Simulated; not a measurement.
Nudged elastic band run: CH₅B

The input (input.yaml):

```yaml
crystal:
  periodic: [false, false, false]
  atoms:
    - { symbol: B, position_ang: [0.154716, 0.020717, 0.085668] }
    - { symbol: H, position_ang: [0.178555, 0.263526, 1.272015] }
    - { symbol: H, position_ang: [1.186648, -0.327852, -0.444304] }
    - { symbol: C, position_ang: [-1.179134, 0.064138, -0.709354] }
    - { symbol: H, position_ang: [-1.583447, -0.962022, -0.562771] }
    - { symbol: H, position_ang: [-1.942664, 0.745199, -0.305629] }
    - { symbol: H, position_ang: [-1.076773, 0.196294, -1.796225] }
basis:
  gaussian: { orbitals: def2-SVP }
hamiltonian:
  xc: pbe0
neb:
  order_check: false
  images: 5
  f_tol: 0.5
  max_iterations: 60
  final_atoms:
    - { symbol: B, position_ang: [-0.65434118, -0.36758202, -0.2054758] }
    - { symbol: H, position_ang: [2.14316623, 0.04061178, 1.0809743] }
    - { symbol: H, position_ang: [2.82787312, 0.25319215, 1.34375453] }
    - { symbol: C, position_ang: [-1.91488882, -0.04279631, -1.02044782] }
    - { symbol: H, position_ang: [-2.61492285, -0.89729564, -0.99618176] }
    - { symbol: H, position_ang: [-2.41377538, 0.84679706, -0.59405926] }
    - { symbol: H, position_ang: [-1.63521012, 0.16707298, -2.06916419] }
  initial_path:
    images:
      - { positions_ang: [[0.154716, 0.020717, 0.085668], [0.178555, 0.263526, 1.272015], [1.186648, -0.327852, -0.444304], [-1.179134, 0.064138, -0.709354], [-1.583447, -0.962022, -0.562771], [-1.942664, 0.745199, -0.305629], [-1.076773, 0.196294, -1.796225]] }
      - { positions_ang: [[0.1028889, 0.01431789, 0.05755175], [0.40780975, 0.16778253, 1.21049597], [1.24854204, -0.20778997, -0.22448919], [-1.24763043, 0.04211346, -0.7401303], [-1.69471547, -0.96079947, -0.58116536], [-1.96681734, 0.77818965, -0.3561029], [-1.11217644, 0.1661859, -1.82675998]] }
      - { positions_ang: [[0.0510618, 0.00791878, 0.02943551], [0.6370645, 0.07203907, 1.14897694], [1.31043607, -0.08772794, -0.00467438], [-1.31612687, 0.02008892, -0.7709066], [-1.80598393, -0.95957694, -0.59955972], [-1.99097069, 0.81118031, -0.40657679], [-1.14757988, 0.1360778, -1.85729495]] }
      - { positions_ang: [[-0.0007653, 0.00151968, 0.00131926], [0.86631924, -0.0237044, 1.08745791], [1.37233011, 0.0323341, 0.21514043], [-1.3846233, -0.00193562, -0.8016829], [-1.9172524, -0.95835441, -0.61795409], [-2.01512403, 0.84417096, -0.45705069], [-1.18298332, 0.1059697, -1.88782993]] }
      - { positions_ang: [[-0.21862393, -0.12151422, -0.06761242], [1.29193491, -0.00226568, 1.0852967], [1.85751111, 0.10595345, 0.59134513], [-1.56137847, -0.01555585, -0.87460454], [-2.14980921, -0.93800149, -0.74402998], [-2.14800782, 0.84504633, -0.50272021], [-1.33372559, 0.12633746, -1.94827468]] }
      - { positions_ang: [[-0.43648255, -0.24454812, -0.13654411], [1.71755057, 0.01917305, 1.0831355], [2.34269212, 0.1795728, 0.96754983], [-1.73813365, -0.02917608, -0.94752618], [-2.38236603, -0.91764856, -0.87010587], [-2.2808916, 0.84592169, -0.54838974], [-1.48446786, 0.14670522, -2.00871943]] }
      - { positions_ang: [[-0.65434118, -0.36758202, -0.2054758], [2.14316623, 0.04061178, 1.0809743], [2.82787312, 0.25319215, 1.34375453], [-1.91488882, -0.04279631, -1.02044782], [-2.61492285, -0.89729564, -0.99618176], [-2.41377538, 0.84679706, -0.59405926], [-1.63521012, 0.16707298, -2.06916419]] }
```

Launched with:

```bash
$ dft run input.yaml --threads 1 --pin off --max-ram 2048MiB --backend cpu --events-out ev --progress --plain --runs-dir out
```

Output, in part (warnings, iteration lines, the closing report on the highest movable image, with atoms numbered from 0):

```
NEB end point (image 0): max|allowed force component| = 1.936e-2 eV/Å (the criterion of neb.relax_end_points is 1.000e-1)
NEB end point (image 6): max|allowed force component| = 9.534e-3 eV/Å (the criterion of neb.relax_end_points is 1.000e-1)
NEB iter   1: max|band force component| = 5.160e0 eV/Å  barrier→ = 5.0569 eV  barrier← = 1.3533 eV  Δτ_max = 0.1988 Å  (148 SCF iters)
NEB iter   2: max|band force component| = 2.432e0 eV/Å  barrier→ = 5.1603 eV  barrier← = 1.4567 eV  Δτ_max = 0.1972 Å  (131 SCF iters)
NEB iter   3: max|band force component| = 1.933e0 eV/Å  barrier→ = 6.0844 eV  barrier← = 2.3808 eV  Δτ_max = 0.2000 Å  (134 SCF iters)
NEB iter   4: max|band force component| = 1.787e0 eV/Å  barrier→ = 5.0186 eV  barrier← = 1.3150 eV  Δτ_max = 0.2000 Å  (126 SCF iters)
NEB iter   5: max|band force component| = 1.389e0 eV/Å  barrier→ = 4.3868 eV  barrier← = 0.6832 eV  Δτ_max = 0.1993 Å  (125 SCF iters)
NEB iter   6: max|band force component| = 1.615e0 eV/Å  barrier→ = 4.2446 eV  barrier← = 0.5410 eV  Δτ_max = 0.1029 Å  (123 SCF iters)
NEB iter   7: max|band force component| = 1.421e0 eV/Å  barrier→ = 4.1173 eV  barrier← = 0.4137 eV  Δτ_max = 0.1021 Å  (119 SCF iters)
NEB iter   8: max|band force component| = 2.781e0 eV/Å  barrier→ = 4.2183 eV  barrier← = 0.5147 eV  Δτ_max = 0.0501 Å  (124 SCF iters)
NEB iter   9: max|band force component| = 5.769e-1 eV/Å  barrier→ = 4.0292 eV  barrier← = 0.3256 eV  Δτ_max = 0.1001 Å  (116 SCF iters)
NEB iter  10: max|band force component| = 5.598e-1 eV/Å  barrier→ = 3.9253 eV  barrier← = 0.2217 eV  Δτ_max = 0.0494 Å  (117 SCF iters)
NEB iter  11: max|band force component| = 3.129e-1 eV/Å  barrier→ = 3.8809 eV  barrier← = 0.1773 eV  CI = image 3  Δτ_max = 0.0000 Å  (228 SCF iters)
Total energy: -1786.49814638 eV, -65.6525959474 hartree
Atom 0 at    -0.662517    -0.350508     0.611516 Å, force    -0.270204    -0.088832    -0.127638 eV/Å
Atom 1 at     1.057262     0.039089     0.592554 Å, force     0.251722     0.032650     0.066549 eV/Å
Atom 2 at     1.621927     0.302608     0.102279 Å, force     0.058334     0.057732    -0.106791 eV/Å
Atom 3 at    -1.371318    -0.057244    -0.733184 Å, force    -0.153232     0.021488     0.092778 eV/Å
Atom 4 at    -2.133918    -0.858097    -0.810035 Å, force    -0.010732     0.061444    -0.036758 eV/Å
Atom 5 at    -1.926886     0.882730    -0.527522 Å, force    -0.006169    -0.039048    -0.050898 eV/Å
Atom 6 at    -0.846650     0.041423    -1.696207 Å, force     0.130282    -0.045435     0.162758 eV/Å
Dipole moment:    -0.194364     0.128428    -0.515955 e Å
```

The run converged. The threshold of 0.5 eV/Å is loose, so the images may lie well off the minimum-energy path. Neighbouring images differ by up to 2.7 eV, so the band resolves the path poorly. The order of the stationary point at the top wasn't checked. The orbitals stay closed-shell, which can raise the energy where a bond breaks towards radicals; this wasn't checked here.

Final band (atoms are numbered from 1 in the order of the input):

| image | path coordinate (Å) | energy (eV) | B1–H2 (Å) | B1–H3 (Å) | H2–H3 (Å) |
| --- | --- | --- | --- | --- | --- |
| 0 | 0.00 | 0.00 | 1.21 | 1.21 | 2.08 |
| 1 | 1.00 | 0.00 | 1.21 | 1.21 | 2.09 |
| 2 | 1.99 | 2.70 | 1.18 | 1.49 | 1.36 |
| 3 | 2.98 | 3.88 | 1.76 | 2.43 | 0.79 |
| 4 | 3.97 | 3.72 | 2.60 | 3.28 | 0.77 |
| 5 | 4.96 | 3.71 | 2.97 | 3.70 | 0.76 |
| 6 | 5.95 | 3.70 | 3.11 | 3.86 | 0.76 |

Time of the run: 59 s on 1 thread of Arm Neoverse V1, with other jobs on the host, peak memory 0.097 GiB.
